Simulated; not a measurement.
The input, for the program:

```yaml
crystal:
  periodic: [false, false, false]
  atoms:
    - {symbol: Ge, position_ang: [0.000000, 0.000000, 0.000000]}
    - {symbol: H, position_ang: [1.685905, 0.046488, -0.006500]}
    - {symbol: H, position_ang: [-0.883179, 1.436779, 0.011900]}
    - {symbol: H, position_ang: [-0.802727, -1.483267, -0.005400]}
basis:
  gaussian: {orbitals: 6-31G}
total_charge: -1
magnetization: {spin_polarized: false, initial_magnetization: 2}
correlation: {method: sc_nevpt2, electrons: valence, active_space: {window: {electrons: 2, orbitals: 1}}}
scf: {lower_state_search: off}
```

```sh
$ dft run in.yaml --threads 1 --pin off --events-out ev --progress --plain --max-ram 2393MiB
```

**Question.** How does this run end?

**Answer.** Stopped by an error. The input was made wrong on purpose (impossible active window), so the run isn't a sound calculation of what was asked.
```
these checks for a lower state are left out or cut short: stability, starts, cluster_reference, orbital_swaps, neighbouring_geometries, increment
346 factors; integrals over basis functions are off by at most 5.7e-4 eV
mean field evaluation 1: about -56506.7237 eV, gradient 9.5e0 eV
mean field evaluation 2: about -56506.7821 eV, gradient 9.5e0 eV
mean field evaluation 4: about -56507.2406 eV, gradient 8.7e-1 eV
mean field evaluation 8: about -56507.2510 eV, gradient 2.1e-1 eV
mean field -56507.25161436 eV, -2076.6031948369 hartree, gradient 2.1e-6 eV, S^2 2.000000; 0 other end points of the search recorded, 0 dependent functions left out
reference -56507.25161436 eV, -2076.6031948369 hartree; 19, 17 occupied and 16, 18 virtual orbitals, 346 factors
Error: 2 electrons in 1 orbitals form no window around the highest filled level of the reference
```

Run time: the run behind this (4 atoms in its input) lasted 0.27 s of wall time on one thread of Arm Neoverse V2. The host was shared, and the program was a development build.
